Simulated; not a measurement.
**C4H10N2: a spread of methods, bases and states**

Computed with an electronic-structure code, Gaussian basis. Level: the settings change from run to run.

## (1) The molecule

The structure was relaxed beforehand with PBE0-D4/def2-TZVP.

SMILES `C1CNCCN1`, 16 atoms, charge 0, spin multiplicity 1.

Atoms are counted from 1 here; the program's logs count them from 0.

Bond lengths: C1–C2 1.543 Å, C1–N6 1.449 Å, C1–H7 1.095 Å, C1–H8 1.092 Å, C2–N3 1.454 Å, C2–H9 1.104 Å, C2–H10 1.095 Å, N3–C4 1.448 Å, N3–H11 1.010 Å, C4–C5 1.540 Å, C4–H12 1.105 Å, C4–H13 1.092 Å, C5–N6 1.457 Å, C5–H14 1.092 Å, C5–H15 1.096 Å, N6–H16 1.012 Å. Angles: C2–C1–N6 112.9°, C2–C1–H7 110.0°, C2–C1–H8 110.3°, N6–C1–H7 107.4°, N6–C1–H8 109.6°, H7–C1–H8 106.4°, C1–C2–N3 108.7°, C1–C2–H9 109.1°, C1–C2–H10 110.5°, N3–C2–H9 112.8°, N3–C2–H10 108.4°, H9–C2–H10 107.3°, C2–N3–C4 110.8°, C2–N3–H11 110.8°, C4–N3–H11 111.5°, N3–C4–C5 107.7°, N3–C4–H12 112.3°, N3–C4–H13 109.5° and more.

## (2) SPW92/def2-mTZVP

Set apart from the defaults: multiplicity 3, relativity set to scalar, high accuracy, the search for lower states set to light.

in.yaml reads:

```yaml
crystal:
  periodic: [false, false, false]
  atoms:
    - {symbol: C, position_ang: [-0.660468, 0.190501, 1.217171]}
    - {symbol: C, position_ang: [0.876098, 0.076300, 1.128368]}
    - {symbol: N, position_ang: [1.273009, 0.192448, -0.265915]}
    - {symbol: C, position_ang: [0.421606, -0.617412, -1.112792]}
    - {symbol: C, position_ang: [-0.969629, 0.042597, -1.145150]}
    - {symbol: N, position_ang: [-1.246249, 0.823814, 0.053027]}
    - {symbol: H, position_ang: [-1.105161, -0.805877, 1.306576]}
    - {symbol: H, position_ang: [-0.947929, 0.739342, 2.116774]}
    - {symbol: H, position_ang: [1.193586, -0.877044, 1.585287]}
    - {symbol: H, position_ang: [1.354135, 0.883054, 1.692866]}
    - {symbol: H, position_ang: [2.247251, -0.046581, -0.382403]}
    - {symbol: H, position_ang: [0.338755, -1.657899, -0.751013]}
    - {symbol: H, position_ang: [0.845867, -0.664098, -2.118383]}
    - {symbol: H, position_ang: [-1.051793, 0.709788, -2.005975]}
    - {symbol: H, position_ang: [-1.740727, -0.727882, -1.259149]}
    - {symbol: H, position_ang: [-0.828358, 1.738929, -0.059309]}
basis:
  gaussian: {orbitals: def2-mTZVP}
magnetization: {spin_polarized: true, initial_magnetization: 2}
hamiltonian: {xc: {name: SPW92}, pseudopotentials: {relativity: scalar}}
accuracy: high
scf: {lower_state_search: light}
output: {forces: true}
```

Run with:

```sh
> dft run in.yaml --threads 2 --pin off --events-out ev --progress --plain --max-ram 32768MiB --backend cpu
```

Q: Estimate wall time and peak memory on 2 threads of AMD EPYC 7R13, shared host.

About 16 s, with a peak of 0.73 GiB.
